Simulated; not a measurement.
`C=C(O)SCF`, charge 0, multiplicity 1.

Q: Give a relaxed structure at PBE0-D4/def2-TZVP. (An estimate is asked.)

A: The calculation gave: 
Z-matrix (Å, degrees):
```
C
S 1 1.787
F 1 1.388 2 112.2
H 1 1.091 2 107.0 3 118.5
H 1 1.091 2 110.8 3 -120.5
C 2 1.765 1 100.0 3 76.5
O 6 1.351 2 117.1 1 -47.7
C 6 1.329 2 120.9 1 134.9
H 7 0.964 6 110.0 2 -9.8
H 8 1.083 6 120.1 2 172.1
H 8 1.079 6 120.4 2 -8.0
```
This is one stationary point; other conformers may exist.

Wall time of a run on this molecule (11 atoms): PBE0-D4/def2-TZVP relaxation, 26 s. It ran on 4 threads of Intel Xeon Platinum 8488C. The host was shared, and the program was a development build.
